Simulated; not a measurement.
Reactions of C4H5N (`N#CC1CC1`).

Gas-phase electronic energies from the program, PBE0-D4/def2-TZVP geometries. CBS: MP2 limit from def2 TZ/QZ plus the TZ coupled-cluster correction, frozen cores. Small cases extrapolate CCSD(T) itself. One conformer a species, not always the lowest.

**Question.** Order these by ΔE at CCSD(T)/CBS, lowest first. (Best estimate.)
A. `N#CC1CC1` → `C=CN1C=C1`
B. `N#CC1CC1` + CH₃OH → `OCC1CC1` + `C#N`
C. `N#CC1CC1` → `C/C=C/C#N`
D. `N#CC1CC1` + CH₃SH → `CSC#N` + `C1CC1`
E. `N#CC1CC1` → `C=CCC#N`
F. `N#CC1CC1` + CH₃OH → `COC#N` + `C1CC1`
G. `N#CC1CC1` + NH₃ → `NC1CC1` + `C#N`
H. `N#CC1CC1` → `c1cc[nH]c1`

**Answer.** H (-0.88 eV), C (-0.37 eV), E (-0.22 eV), B (+0.17 eV), D (+0.26 eV), G (+0.67 eV), F (+0.78 eV), A (+3.31 eV).

Largest T1 diagnostic: 0.014, for `C#N`.

Extrapolated directly: `N#CC1CC1` → `C/C=C/C#N`.

Wall times of runs on species here: PBE0-D4/def2-TZVP vibrational analysis (12 runs), 3.6 s to 3.2 min each. They ran on 2 to 4 threads of various AMD EPYC, Arm Neoverse and Intel Xeon processors (where recorded). Some shared hosts; development build.
